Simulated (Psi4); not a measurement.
# AlBH6 (H2Al(BH4)) at wB97X-D/6-31G(d) (spherical functions, sweep point 5), part 2 of 2

Psi4 1.11. The steps go on from the part before.

**3. The doublet anion, same level**

calc.py

```python
import psi4

psi4.set_memory(1600000000)
psi4.set_num_threads(1)
psi4.set_output_file('psi4.out', False)

molecule = psi4.geometry("""
-1 2
Al    -0.872330    -0.514150    -0.478720
H      0.096830     0.945450    -0.494590
B      0.854410     0.502140     0.466870
H      0.387400    -0.681460     0.733140
H     -0.754240    -1.432160    -1.724810
H     -2.325190    -0.376490     0.049730
H      0.669960     1.182470     1.410950
H      1.943150     0.374200     0.037420
symmetry c1
""")

options = {'basis': '6-31G*', 'reference': 'uks', 'puream': True, 'scf_type': 'pk', 'dft_radial_points': 75, 'dft_spherical_points': 302, 'maxiter': 150}
psi4.set_options(options)

e = psi4.energy('WB97X-D', molecule=molecule)
print(f'WB97X-D energy: {e:.10f} Eh')
```

Command:

```bash
$ python calc.py
```

psi4.out:

```text
Psi4 1.11 release

   => Loading Basis Set <=

    Name: 6-31G*
    Role: ORBITAL
    Keyword: BASIS

   => WB97X-D: Empirical Dispersion <=

    Chai and Head-Gordon Dispersion Correction

        s6 =       1.000000

         ---------------------------------------------------------
                                   SCF
                              UKS Reference
                        1 Threads,   1525 MiB Core
         ---------------------------------------------------------

  ==> Geometry <==

    Molecular point group: c1
    Full point group: C1

    Geometry (in Angstrom), charge = -1, multiplicity = 2:

       Center              X                  Y                   Z               Mass
    ------------   -----------------  -----------------  -----------------  -----------------
         AL          -0.551871288099    -0.324943396070    -0.302399744981    26.981538530000
         H            0.417288711901     1.134656603930    -0.318269744981     1.007825032230
         B            1.174868711901     0.691346603930     0.643190255019    11.009305360000
         H            0.707858711901    -0.492253396070     0.909460255019     1.007825032230
         H           -0.433781288099    -1.242953396070    -1.548489744981     1.007825032230
         H           -2.004731288099    -0.187283396070     0.226050255019     1.007825032230
         H            0.990418711901     1.371676603930     1.587270255019     1.007825032230
         H            2.263608711901     0.563406603930     0.213740255019     1.007825032230

  Running in c1 symmetry.

  Rotational constants: A =      2.21100  B =      0.30390  C =      0.28658 [cm^-1]
  Rotational constants: A =  66284.20915  B =   9110.78569  C =   8591.51039 [MHz]
  Nuclear repulsion =   50.055727267243114

  Charge       = -1
  Multiplicity = 2
  Electrons    = 25
  Nalpha       = 13
  Nbeta        = 12

  ==> Algorithm <==

  SCF Algorithm Type is PK.
  DIIS enabled.
  MOM disabled.
  Fractional occupation disabled.
  Guess Type is SAD.
  Energy threshold   = 1.00e-06
  Density threshold  = 1.00e-06
  Integral threshold = 1.00e-12

  ==> Primary Basis <==

  Basis Set: 6-31G*
    Blend: 6-31G*
    Number of shells: 26
    Number of basis functions: 44
    Number of Cartesian functions: 46
    Spherical Harmonics?: true
    Max angular momentum: 2

  ==> DFT Potential <==

   => LibXC <=

    Version 7.1.2

   => Composite Functional: WB97X-D <=

    wB97X-D Hyb-GGA Exchange-Correlation Functional

    Deriv               =              1
    GGA                 =           TRUE
    Meta                =          FALSE

    Exchange Hybrid     =           TRUE
    MP2 Hybrid          =          FALSE

   => Exchange-Correlation Functionals <=

    1.0000   wB97X-D range-separated functional

   => Exact (HF) Exchange <=

    0.7780            HF,LR [omega = 0.2000]
    0.2220               HF

   => LibXC Density Thresholds  <==

    XC_HYB_GGA_XC_WB97X_D:  1.00E-14

   => Molecular Quadrature <=

    Radial Scheme          =       TREUTLER
    Pruning Scheme         =           NONE
    Nuclear Scheme         =       TREUTLER

    Blocking Scheme        =         OCTREE
    BS radius alpha        =              1
    Pruning alpha          =              1
    Radial Points          =             75
    Spherical Points       =            302
    Total Points           =         173627
    Total Blocks           =           1339
    Max Points             =            256
    Max Functions          =             44
    Weights Tolerance      =       1.00E-15

  ==> Integral Setup <==

  Using in-core PK algorithm.
   Calculation information:
      Number of atoms:                   8
      Number of AO shells:              26
      Number of primitives:             66
      Number of atomic orbitals:        46
      Number of basis functions:        44

      Integral cutoff                 1.00e-12
      Number of threads:                 1

  Performing in-core PK
  Using 1471635 doubles for integral storage.
  We computed 61075 shell quartets total.
  Whereas there are 61776 unique shell quartets.

  Computing range-separated integrals for PK
  We computed 61075 wK shell quartets total.
  Whereas there are 61776 wK unique shell quartets.

  ==> DiskJK: Disk-Based J/K Matrices <==

    J tasked:                  Yes
    K tasked:                  Yes
    wK tasked:                 Yes
    Omega:               2.000E-01
    Memory [MiB]:              934
    Schwarz Cutoff:          1E-12

  Cached 100.0% of DFT collocation blocks in 0.205 [GiB].

  Minimum eigenvalue in the overlap matrix is 1.1202195649E-02.
  Reciprocal condition number of the overlap matrix is 2.1327290740E-03.
    Using symmetric orthogonalization.

  ==> Pre-Iterations <==

  SCF Guess: Superposition of Atomic Densities via on-the-fly atomic UHF (no occupation information).

   -------------------------
    Irrep   Nso     Nmo
   -------------------------
     A         44      44
   -------------------------
    Total      44      44
   -------------------------

  ==> Iterations <==

                        Total Energy        Delta E     RMS |[F,P]|

   @UKS iter SAD:  -270.13856522575190   -2.70139e+02   0.00000e+00
   @UKS iter   1:  -270.72496637241193   -5.86401e-01   7.07819e-03 DIIS/ADIIS
   @UKS iter   2:  -270.78683062110991   -6.18642e-02   3.89955e-03 DIIS/ADIIS
   @UKS iter   3:  -270.80683812397473   -2.00075e-02   4.01699e-04 DIIS/ADIIS
   @UKS iter   4:  -270.80764805691780   -8.09933e-04   1.80304e-04 DIIS/ADIIS
   @UKS iter   5:  -270.80787203837008   -2.23981e-04   6.39187e-05 DIIS
   @UKS iter   6:  -270.80790984323727   -3.78049e-05   1.92843e-05 DIIS
   @UKS iter   7:  -270.80791276926197   -2.92602e-06   4.84627e-06 DIIS
   @UKS iter   8:  -270.80791288795399   -1.18692e-07   1.25851e-06 DIIS
   @UKS iter   9:  -270.80791289496085   -7.00686e-09   2.71962e-07 DIIS
  Energy and wave function converged.

  ==> Post-Iterations <==

   Electrons on quadrature grid:
      Nalpha   =   13.0000291667 ; deviation = 2.917e-05
      Nbeta    =   11.9999997387 ; deviation = -2.613e-07
      Ntotal   =   25.0000289054 ; deviation = 2.891e-05

   @Spin Contamination Metric:   4.118062016E-03
   @S^2 Expected:                7.500000000E-01
   @S^2 Observed:                7.541180620E-01
   @S   Expected:                5.000000000E-01
   @S   Observed:                5.000000000E-01

    Orbital Energies [Eh]
    ---------------------

    Alpha Occupied:

       1A    -55.961760     2A     -6.631110     3A     -4.030973
       4A     -2.571322     5A     -2.569873     6A     -2.567818
       7A     -0.488453     8A     -0.310017     9A     -0.269708
      10A     -0.246991    11A     -0.232819    12A     -0.179859
      13A      0.030355

    Alpha Virtual:

      14A      0.262250    15A      0.295228    16A      0.304425
      17A      0.343876    18A      0.373556    19A      0.375502
      20A      0.379573    21A      0.485179    22A      0.489068
      23A      0.522266    24A      0.543940    25A      0.657053
      26A      0.700602    27A      0.733308    28A      0.770319
      29A      0.849412    30A      0.870171    31A      0.899546
      32A      0.918032    33A      1.044671    34A      1.160149
      35A      1.171219    36A      1.214957    37A      1.312246
      38A      1.360727    39A      1.463823    40A      1.513546
      41A      1.850183    42A      1.971498    43A      2.088106
      44A      2.121165

    Beta Occupied:

       1A    -55.960332     2A     -6.629465     3A     -4.029517
       4A     -2.569007     5A     -2.566887     6A     -2.566625
       7A     -0.481985     8A     -0.298911     9A     -0.256876
      10A     -0.245228    11A     -0.229800    12A     -0.179915

    Beta Virtual:

      13A      0.217937    14A      0.271546    15A      0.302093
      16A      0.302637    17A      0.360319    18A      0.375027
      19A      0.381399    20A      0.386797    21A      0.494405
      22A      0.517699    23A      0.527743    24A      0.549044
      25A      0.659953    26A      0.712923    27A      0.767146
      28A      0.772865    29A      0.861951    30A      0.871775
      31A      0.917144    32A      0.933827    33A      1.047447
      34A      1.162578    35A      1.179819    36A      1.216548
      37A      1.313567    38A      1.360775    39A      1.465184
      40A      1.524659    41A      1.858876    42A      1.980318
      43A      2.091391    44A      2.126915

    Final Occupation by Irrep:
              A
    DOCC [    12 ]
    SOCC [     1 ]
    NA   [    13 ]
    NB   [    12 ]

  @UKS Final Energy:  -270.80791289496085

   => Energetics <=

    Nuclear Repulsion Energy =             50.0557272672431139
    One-Electron Energy =                -477.6654722255727279
    Two-Electron Energy =                 174.4510581910978715
    DFT Exchange-Correlation Energy =     -17.6469104893042541
    Empirical Dispersion Energy =          -0.0023156384248607
    VV10 Nonlocal Energy =                  0.0000000000000000
    Total Energy =                       -270.8079128949608503

  UHF NO Occupations:
  HONO-2 :   11  A 1.9995071
  HONO-1 :   12  A 1.9986810
  HONO-0 :   13  A 1.0000000
  LUNO+0 :   14  A 0.0013190
  LUNO+1 :   15  A 0.0004929
  LUNO+2 :   16  A 0.0001511
  LUNO+3 :   17  A 0.0000589

Computation Completed

Properties will be evaluated at   0.000000,   0.000000,   0.000000 [a0]

Properties computed using the SCF density matrix

 Multipole Moments:

 ------------------------------------------------------------------------------------
     Multipole            Electronic (a.u.)      Nuclear  (a.u.)        Total (a.u.)
 ------------------------------------------------------------------------------------

 L = 1.  Multiply by 2.5417464519 to convert [e a0] to [Debye]
 Dipole X            :         -0.7155290            1.2107080            0.4951791
 Dipole Y            :         -0.4352347            0.7175640            0.2823293
 Dipole Z            :         -0.4059368            0.6699384            0.2640016
 Magnitude           :                                                    0.6281791

 ------------------------------------------------------------------------------------

	total time  =          3 seconds =       0.05 minutes
```

The script printed:

```text
WB97X-D energy: -270.8079128950 Eh
```

It took 3.9 s on 1 thread of AMD EPYC 9B45 (Zen 5), shared host; peak memory 0.43 GiB.

**4. What came out**

What follows sums up all 2 parts.

Level: wB97X-D/6-31G* (spherical functions, sweep point 5).

| quantity | value |
| --- | --- |
| singlet AlBH6: total energy | -270.83132 Eh |
| singlet AlBH6: dipole moment | 0.63 D |
| singlet AlBH6: HOMO energy | -10.58 eV |
| singlet AlBH6: LUMO energy | 0.52 eV |
| singlet AlBH6: HOMO–LUMO gap | 11.11 eV |
| singlet AlBH6: dispersion energy | -6.08 kJ/mol |
| doublet anion: total energy | -270.80791 Eh |
| doublet anion: HOMO energy (highest over α and β) | 0.83 eV |
| doublet anion: LUMO energy (lowest over α and β) | 5.93 eV |
| doublet anion: dispersion energy | -6.08 kJ/mol |
| doublet anion: ⟨S²⟩ | 0.754 |
| vertical electron affinity (to the doublet anion) | -0.637 eV |

In words: The anion lies 0.64 eV (14.7 kcal/mol) above the neutral: the electron isn't bound at this level, and such a value depends on the basis. Without diffuse functions anions come out too high. The HOMO (doublet anion) lies at positive energy, 0.83 eV; only total energies tell whether the electron is bound.
